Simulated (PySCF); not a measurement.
2-methoxyethanol: full NMR table

| Quantity | Value |
| --- | --- |
| Formula | C3H8O2 |
| SMILES | COCCO |
| Point group of the computed structure | C1 |
| Degrees of unsaturation | 0 |
| Carbon signals | 3 |
| Proton signals | 4 |

Molfile (atoms numbered from 1):
```
C3H8O2
     RDKit          3D

 13 12  0  0  0  0  0  0  0  0999 V2000
    1.1837    0.8230   -1.3347 C   0  0  0  0  0  0  0  0  0  0  0  0
    0.0050    0.3146   -0.7744 O   0  0  0  0  0  0  0  0  0  0  0  0
    0.2332   -0.4350    0.3942 C   0  0  0  0  0  0  0  0  0  0  0  0
   -1.1123   -0.8025    0.9638 C   0  0  0  0  0  0  0  0  0  0  0  0
   -1.8617    0.3385    1.3046 O   0  0  0  0  0  0  0  0  0  0  0  0
    1.7092    1.4840   -0.6322 H   0  0  0  0  0  0  0  0  0  0  0  0
    1.8682    0.0157   -1.6288 H   0  0  0  0  0  0  0  0  0  0  0  0
    0.9089    1.3936   -2.2217 H   0  0  0  0  0  0  0  0  0  0  0  0
    0.8166   -1.3408    0.1682 H   0  0  0  0  0  0  0  0  0  0  0  0
    0.7981    0.1654    1.1230 H   0  0  0  0  0  0  0  0  0  0  0  0
   -0.9769   -1.3863    1.8771 H   0  0  0  0  0  0  0  0  0  0  0  0
   -1.6512   -1.4282    0.2383 H   0  0  0  0  0  0  0  0  0  0  0  0
   -1.8494    0.9121    0.5316 H   0  0  0  0  0  0  0  0  0  0  0  0
  1  2  1  0
  2  3  1  0
  3  4  1  0
  4  5  1  0
  1  6  1  0
  1  7  1  0
  1  8  1  0
  3  9  1  0
  3 10  1  0
  4 11  1  0
  4 12  1  0
  5 13  1  0
M  END
```

Computed data (PySCF): geometry: PBE0-D3(BJ)/def2-TZVP, NMR shieldings at B97-2/pcSseg-2/GIAO. Equivalent nuclei averaged, no relativistic terms, no solvent model, one conformer.

Referencing at the same level of theory: 1H (σref 31.64) and 13C (σref 185.38) vs TMS; H2O for 17O (σref 327.66).

```tsv
carbon	δC, type	δH (multiplicity)	HMBC from (2–3 bonds)	span of the C tensor (ppm)
C1	62.4, CH3	3.43 (s)	H9/H10	91
C3	79.3, CH2	3.37 (t)	H11/H12, H6/H7/H8	65
C4	67.1, CH2	3.69 (t)	H9/H10	55
```

Other nuclei:
```csv
atoms,nucleus,environment,δ (ppm),σ (ppm)
H13,1H,hydrogen on an alcohol oxygen,1.60,30.04
O5,17O,alcohol oxygen,22.8,304.8
O2,17O,ether oxygen,16.0,311.7
```

Carbon types of the structure: 2 × CH2, 1 × CH3, leaving 1 H on heteroatoms. δC 79.3, 67.1: sp3 CH2 bonded to O; the inductive effect lowers its shielding. δC 62.4: methyl carbon bonded to O; the inductive effect lowers its shielding. δH 3.69, 3.37: hydrogen on an sp3 CH2 bonded to O; its carbon carries O, hence the downfield position. δH 3.43: hydrogen on a methyl carbon bonded to O; its carbon carries O, which withdraws density. δH 1.60: hydrogen on an alcohol oxygen; exchangeable; this is the value without hydrogen bonding to other molecules.

Exchangeable OH/NH protons stand at their gas-phase positions; hydrogen bonding in a real sample shifts them, mostly to higher δ. Shifts are as computed. Against solution values, carbons near 30 ppm lie about +3 ppm off and those near 130 ppm about +7 ppm. Of 1309 compounds with measured shifts, 239 miss one by over three times the rms of a fit or turn the order of signals round; such compounds aren't used in these exercises. Experimental scales use liquid or dissolved standards, which lie at an offset from isolated H2O (liquid H2O: subtract about 36 ppm). Multiplicities follow the n + 1 count of equivalent neighbours, as no J values were calculated; m marks all less simple cases, F and P coupling included.

The B97-2/pcSseg-2 NMR shielding run behind this (13 atoms in its input) took 40 s on 2 threads of AMD EPYC, with a peak memory of 1.9 GiB. The host was shared with other jobs, which can slow a run.
